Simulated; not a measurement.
## Relaxing GaNi₂

Method: DFT PBE, scalar-relativistic, plane waves, PAW. Cutoff 420 eV, Γ-centred k mesh, Gaussian smearing, no spin polarisation in the final step.

GaNi₂ was placed on the cadmium chloride structure type (R-3m, No. 166), with Ga in place of Cd, Ni in place of Cl, at a guessed volume.

```
Ga Ni
1.0
     1.49432    0.86275    4.51324
    -1.49432    0.86275    4.51324
     0.00000   -1.72550    4.51324
Ga Ni
1 2
Direct
  0.00000 0.00000 0.00000
  0.75000 0.75000 0.75000
  0.25000 0.25000 0.25000
```

Cell and atoms relax at zero pressure; the relaxation can't lower the symmetry of the start. After a coarse first stage the cell is made exact in the group found at 0.06 Å.

The zero of energy is the elements' standard structures at the same level; no fitted shifts are applied.

**Question.** Describe the relaxed structure.

**Answer.** It keeps R-3m (No. 166), but not the shape of the type it started on. Conventional cell: a = 2.687 Å, c = 17.534 Å. Ga is coordinated by 6 Ni at 2.48 Å and 6 Ga at 2.69 Å; around Ni lie 3 Ga at 2.48 Å, 3 Ni at 2.52 Å and 6 Ni at 2.69 Å.

```xyz
3
Lattice="1.3435 0.7756 5.8448 -1.3435 0.7756 5.8448 0.0000 -1.5513 5.8448" Properties=species:S:1:pos:R:3 pbc="T T T"
Ga    0.0000    0.0000    0.0000
Ni    0.0000    0.0000   13.6198
Ni    0.0000    0.0000    3.9146
```

**Question.** What are its volume, energy, density and gap?

**Answer.** The volume per atom is 12.18 Å³, the density is 8.50 g/cm³ and the energy over the elements is -0.10 eV/atom. The gap on the 18×18×18 mesh is 0 eV (a metal).

The final run used a 18×18×18 mesh on its 3-atom cell and 0.10 eV smearing. The k mesh leaves about 4 meV/atom of noise in metals. A structure relaxed within its symmetry needn't be a true minimum.

Cost: 3 runs of about 2.5 core-minutes in all, on Arm Neoverse V2 (shared hosts).